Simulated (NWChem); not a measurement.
Molecule: C₂H₄O₂, triplet; SMILES of the neutral closed-shell parent OC(=O)C

```xyz
8

C     -0.8420     1.0676    -0.0224
C      0.0889    -0.0560     0.3035
O     -0.3063    -1.3389     0.0407
O      1.3501     0.1274    -0.1016
H     -0.4748     2.0221     0.3808
H     -0.9762     1.1803    -1.1171
H     -1.8201     0.8482     0.4300
H     -0.0623    -1.5748    -0.8717
```
Atoms are numbered in this order, from 1.

Program: NWChem. Pople sets run with spherical d functions. Spin-unrestricted. Structure relaxed at the PBE0/def2-SVP, spin-unrestricted level. The spin multiplicity was typed, not searched, and may not be the lowest. No stability test was run on the SCF state. Level: M05-2X/6-31G* with COSMO at NWChem's default radii, gas-phase geometry; rows give the dielectric constant. Reactions with the solvent are ignored.

| dielectric constant | electrostatic solvation energy (kcal/mol) | dipole in solution (D) |
|---|---|---|
| 1.5 | -1.9 | 2.08 |
| 2.4 | -3.4 | 2.19 |
| 3.9 | ? | ? |
| 25.0 | -6.0 | 2.39 |
| 78.4 | -6.1 | 2.40 |

Q: Complete the blanks.

A: 
- 3.9, electrostatic solvation energy (kcal/mol): -4.5
- 3.9, dipole in solution (D): 2.27
